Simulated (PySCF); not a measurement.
Cost against size for one kind of job: PySCF, GIAO PBE0/pcSseg-1 NMR shielding, non-relativistic, gas phase; work: shieldings, ring-centre shieldings, charges and field gradients. Hardware: Arm Neoverse V1, one thread, on a shared host. Times come from a shared host and carry two figures at best.

```tsv
species (SMILES)	atoms	electrons	basis functions	SCF cycles	wall time
Cc1ccc(CO)cc1	19	66	203	14	35 s
CCOc1ccccc1	19	66	203	14	39 s
[BH3-][PH+]1C=C(C)C(C)=C1	20	68	203	14	37 s
CCc1ccccc1O	19	66	203	14	36 s
C[C@@H](O)c1ccccc1	19	66	203	14	44 s
CNCc1ccccc1	20	66	208	14	40 s
C=C(F)[C@@H]1C[C@H]2CC[C@@H]1C2	23	76	235	14	?
CC[C@@]12C=C[C@@](F)(CC1)C2	23	76	235	14	61 s
C=C(C)[C@@H]1CCN([SiH3])C1	24	78	235	13	86 s
```

Estimate the withheld figures.

`C=C(F)[C@@H]1C[C@H]2CC[C@@H]1C2`: 65 s.

Which species took longest, and how many times the shortest run?

`C=C(C)[C@@H]1CCN([SiH3])C1`, at 86 s: about 2.5 times the shortest (35 s).
